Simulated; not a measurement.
Rhombohedral A7 Sb was calculated with PBE-D3(BJ) (PAW).

Rigid layers of the crystal as relaxed at this level are moved apart, so that every row is stretched beyond the equilibrium spacing:

| run | layer repeat (Å) | energy against free layers (meV/Å²) | gap on the mesh (eV) |
|---|---|---|---|
| 1 | 4.2299 | -37.99 | 0.000 |
| 2 | 4.8299 | -24.89 | 0.000 |
| 3 | 6.8299 | -5.16 | 0.467 |

The lowest energy of these points lies at the shortest layer repeat, 4.23 Å. This is not the equilibrium value: the stress there still pulls the layers together, so the minimum lies at a shorter repeat.

Spin–orbit coupling is not included.

The program is a first-principles code.
